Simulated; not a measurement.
The gradient vanishes at this geometry of S3.

```xyz
3

S      0.0000     0.0000    -2.0593
S      0.0000     0.0000     0.0000
S      0.0000     0.0000     2.0593
```
Charge 0, spin multiplicity 1.

Question: Is this stationary point a minimum or a saddle point for PBE/def2-TZVP, restricted? Give the evidence from the Hessian.

Answer: Saddle of order 2, 554i, 554i cm⁻¹. Modes (cm⁻¹): 554i, 554i, 389, 416. The lowest imaginary mode moves mainly S2, S1, S3. Stepping along it and relaxing lowers the energy by 56.8 kcal/mol: the network is kept, and the end is a bent chain S–S–S, SMILES S=[S+][S-] (that point against this one: S–S 1.93 against 2.06 Å; sorted bond angles differing by up to 62°), and the point group is then C2v (minimum). The multiplicity was held at 1; other spin states were not compared, and one may lie lower.
